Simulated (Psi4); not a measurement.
# CH6Si (methylsilane) at B3LYP/def2-SV(P) (sweep point 1)

Aim: the vertical electron affinity of CH6Si (methylsilane) at B3LYP/def2-SV(P) (sweep point 1), from 2 runs. 

The calculation is run with Psi4 1.11.

### Step 1. The system as given

CH6Si has 8 atoms, charge 0, and is taken as a singlet. As SMILES, `C[SiH3]`. The coordinates come from a PBE0-D4/def2-TZVP relaxation.

Bond lengths: C1–Si2 1.871 Å, C1–H3 1.092 Å, C1–H4 1.092 Å, C1–H5 1.092 Å, Si2–H6 1.488 Å, Si2–H7 1.488 Å, Si2–H8 1.488 Å. Some angles: C1–Si2–H6 110.7°, C1–Si2–H7 110.7°, C1–Si2–H8 110.7°, Si2–C1–H3 110.8°, Si2–C1–H4 110.8°, Si2–C1–H5 110.8°, H6–Si2–H7 108.2°, H6–Si2–H8 108.2°, H7–Si2–H8 108.2°, H3–C1–H4 108.1°.

### Step 2. A single-point energy at B3LYP/def2-SV(P) (sweep point 1)

Input file job.dat:

```
memory 1600 MB

molecule {
  0 1
  C     -0.181500     0.239740    -0.940300
  Si     0.162420    -0.214550     0.841500
  H     -1.240470     0.112510    -1.175580
  H      0.395470    -0.391420    -1.619800
  H      0.086600     1.280720    -1.133860
  H     -0.624960     0.646220     1.765390
  H      1.605560    -0.040010     1.159870
  H     -0.203110    -1.633210     1.102780
  units angstrom
  symmetry c1
}

set globals {
  basis def2-SV(P)
  puream true
  scf_type pk
  dft_radial_points 99
  dft_spherical_points 590
}

energy_value = energy('b3lyp')
```

The run is started by

```console
$ psi4 -i job.dat -o job.out -n 1
```

job.out:

```text
[...]
  Running in c1 symmetry.
[...]
  Nuclear repulsion =   62.848655984179004
[...]
  Multiplicity = 1
[...]
  Nalpha       = 13
  Nbeta        = 13
[...]
    Number of basis functions: 44
[...]
   @RKS iter   1:  -330.87150361137009   -2.53503e-01   1.45576e-02 ADIIS/DIIS
[...]
   @RKS iter   7:  -331.09548033103556   -1.40907e-08   5.12101e-07 DIIS
[...]
    Orbital Energies [Eh]
    ---------------------
    Doubly Occupied:
       1A    -66.098505     2A    -10.167759     3A     -5.272935
       4A     -3.634356     5A     -3.634356     6A     -3.633804
       7A     -0.699084     8A     -0.519660     9A     -0.416879
      10A     -0.416878    11A     -0.336147    12A     -0.336147
      13A     -0.330428
[...]
  @RKS Final Energy:  -331.09548033103556
   => Energetics <=
    Nuclear Repulsion Energy =             62.8486559841790040
    One-Electron Energy =                -580.4275559225235384
    Two-Electron Energy =                 209.5396878065912460
    DFT Exchange-Correlation Energy =     -23.0562681992822647
    Empirical Dispersion Energy =           0.0000000000000000
    VV10 Nonlocal Energy =                  0.0000000000000000
    Total Energy =                       -331.0954803310355601
[...]
 Multipole Moments:
 ------------------------------------------------------------------------------------
     Multipole            Electronic (a.u.)      Nuclear  (a.u.)        Total (a.u.)
 ------------------------------------------------------------------------------------
 L = 1.  Multiply by 2.5417464519 to convert [e a0] to [Debye]
 Dipole X            :          0.2143745           -0.2712066           -0.0568321
 Dipole Y            :         -0.2832269            0.3582950            0.0750682
 Dipole Z            :          1.1108724           -1.4052898           -0.2944174
 Magnitude           :                                                    0.3091063
[...]
```

Wall time 9.3 s (1 thread of Intel Xeon at 2.70GHz, shared host); peak memory 0.78 GiB.

### Step 3. The doublet anion

Changes to job.dat since step 2:

```diff
@@ -3,3 +3,3 @@
 molecule {
-  0 1
+  -1 2
   C     -0.181500     0.239740    -0.940300
@@ -17,3 +17,3 @@
 set globals {
-  basis def2-SV(P)
+  reference uks
   puream true
@@ -22,4 +22,5 @@
   dft_spherical_points 590
+  maxiter 100
 }
 
-energy_value = energy('b3lyp')
+e = energy("b3lyp/def2-SV(P)")
```

The run is started by

```console
$ psi4 -n 1 job.dat job.out
```

job.out:

```text
[...]
  Running in c1 symmetry.
[...]
  Nuclear repulsion =   62.848655984179004
[...]
  Multiplicity = 2
[...]
  Nalpha       = 14
  Nbeta        = 13
[...]
    Number of basis functions: 44
[...]
   @UKS iter   1:  -330.60643952769203    1.15616e-02   1.77019e-02 ADIIS/DIIS
[...]
   @UKS iter   9:  -330.98844537526230   -2.18678e-08   6.12215e-07 DIIS
[...]
   @S^2 Observed:                7.513266691E-01
[...]
    Orbital Energies [Eh]
    ---------------------
    Alpha Occupied:
       1A    -65.890113     2A     -9.944731     3A     -5.060629
       4A     -3.422997     5A     -3.422997     6A     -3.420736
       7A     -0.488706     8A     -0.313013     9A     -0.207366
      10A     -0.207364    11A     -0.132832    12A     -0.132832
      13A     -0.121604    14A      0.176090
    Alpha Virtual:
      15A      0.262320    16A      0.262321    17A      0.274487
      18A      0.297616    19A      0.297617    20A      0.308077
      21A      0.446082    22A      0.501108    23A      0.501108
      24A      0.584134    25A      0.584884    26A      0.584886
[...]
  @UKS Final Energy:  -330.98844537526230
   => Energetics <=
    Nuclear Repulsion Energy =             62.8486559841790040
    One-Electron Energy =                -585.7838708531392058
    Two-Electron Energy =                 215.1605061912265171
    DFT Exchange-Correlation Energy =     -23.2137366975285708
    Empirical Dispersion Energy =           0.0000000000000000
    VV10 Nonlocal Energy =                  0.0000000000000000
    Total Energy =                       -330.9884453752622449
[...]
 Multipole Moments:
 ------------------------------------------------------------------------------------
     Multipole            Electronic (a.u.)      Nuclear  (a.u.)        Total (a.u.)
 ------------------------------------------------------------------------------------
 L = 1.  Multiply by 2.5417464519 to convert [e a0] to [Debye]
 Dipole X            :          0.3253717           -0.2712066            0.0541651
 Dipole Y            :         -0.4298616            0.3582950           -0.0715665
 Dipole Z            :          1.6859876           -1.4052898            0.2806978
 Magnitude           :                                                    0.2946980
[...]
```

Wall time 17 s (1 thread of Intel Xeon at 2.70GHz, shared host); peak memory 0.78 GiB.

### Step 4. Summary of results

Level: B3LYP/def2-SV(P) (sweep point 1).

| quantity | value |
| --- | --- |
| singlet CH6Si: total energy | -331.09548 Eh |
| singlet CH6Si: dipole moment | 0.79 D |
| singlet CH6Si: HOMO energy | -8.99 eV |
| singlet CH6Si: LUMO energy | 1.03 eV |
| singlet CH6Si: HOMO–LUMO gap | 10.03 eV |
| doublet anion: total energy | -330.98845 Eh |
| doublet anion: HOMO energy (highest over α and β) | 4.79 eV |
| doublet anion: LUMO energy (lowest over α and β) | 6.34 eV |
| doublet anion: ⟨S²⟩ | 0.751 |
| vertical electron affinity (to the doublet anion) | -2.913 eV |

The anion lies 2.91 eV (281 kJ/mol) above the neutral: the electron isn't bound at this level, and such a value depends on the basis. Without diffuse functions anions come out too high. The HOMO (doublet anion) lies at positive energy, 4.79 eV; only total energies tell whether the electron is bound.
